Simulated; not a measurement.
The first iterations of a band of C$_{2}$H$_{5}$O (8 atoms, charge -1, multiplicity 1).

Method: UKS r2SCANh-D4/6-31G.

| Quantity | Value |
| --- | --- |
| movable images | 7 |
| climbing image | yes |
| spring | 5.0 eV/Å² |
| optimiser | quadratic models (default) |
| start path | through a guess of the saddle point |
| force threshold | 0.05 eV/Å |
| iteration limit | 60 |
| end points | relaxed |

Image 0:

```xyz
8
Properties=species:S:1:pos:R:3
C -0.313 0.739 -0.337
C 0.066 -0.743 -0.317
O 0.755 -0.919 1.089
H -0.967 0.933 -1.209
H 0.579 1.384 -0.461
H -0.847 1.155 0.564
H -0.903 -1.292 -0.158
H 1.629 -1.257 0.829
```

Image 8:

```xyz
8
Properties=species:S:1:pos:R:3
C -0.346 1.014 0.026
C -0.318 -0.348 -0.367
O 0.901 -1.413 0.304
H -0.072 -0.534 -1.420
H 0.418 1.694 -0.363
H -0.729 1.273 1.017
H -1.183 -0.952 -0.064
H 1.329 -0.733 0.867
```

| iteration | highest image above the first end (eV) | largest band force component (eV/Å) |
| --- | --- | --- |
| 1 | 2.103 | 9.865 |
| 2 | 1.846 | 1.481 |

Does the band converge within its limit, and where does its top end?

The run converged. It ended after 8 iterations with the highest image 1.793 eV above the first end. A vibrational analysis at the climbing image gives one clearly imaginary mode, 1438i cm⁻¹: a first-order saddle point. The orbitals stay closed-shell, which can raise the energy where a bond breaks towards radicals; this wasn't checked here. Limits of this set-up: no polarisation functions, an anion without diffuse functions, the dipole of an ion depends on the origin.

Run time: 3.1 min on 1 thread of Arm Neoverse V1, on a shared host, peak memory 0.15 GiB.
